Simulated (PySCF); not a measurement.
Computed with PySCF with PBE-D3(BJ)/def2-TZVP // PBE0-D3(BJ)/def2-SVP. Gas-phase values, no solvent. 

Reference species (SMILES): `c1cccnc1` (neutral, multiplicity 1).

```json
{
  "HOMO–LUMO gap": "4.05 eV",
  "dipole_moment": "2.15 D"
}
```

Changed species: `N` (free base NH3; the reference has free base pyridine).

Q: Give the shifts of the HOMO–LUMO gap and dipole moment.

A: the HOMO–LUMO gap rises by 2.21 eV, to 6.26 eV; the dipole moment falls by 0.40 D, to 1.75 D.
